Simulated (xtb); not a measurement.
Here is a job for xtb.
```
$ xtb mol.xyz --gfn 2 --chrg 1 --uhf 1 --json

# file mol.xyz
7

O      1.20672607     0.36644457     0.00642545
C      0.01248163     0.45228741     0.00327029
H     -0.48852236     1.44192608     0.00875885
C     -0.94393043    -0.69704107    -0.00795782
H     -0.41035964    -1.64366932    -0.01303637
H     -1.58588919    -0.63692185     0.86908767
H     -1.58034451    -0.62436951    -0.88808855
```

What is the computed partial charges in atom order (GFN2-xTB run with xtb)?

O1 0.02, C2 0.25, H3 0.28, C4 -0.13, H5 0.20, H6 0.20, H7 0.20

Predict the total energy from GFN2-xTB.

-9.8012 Eh
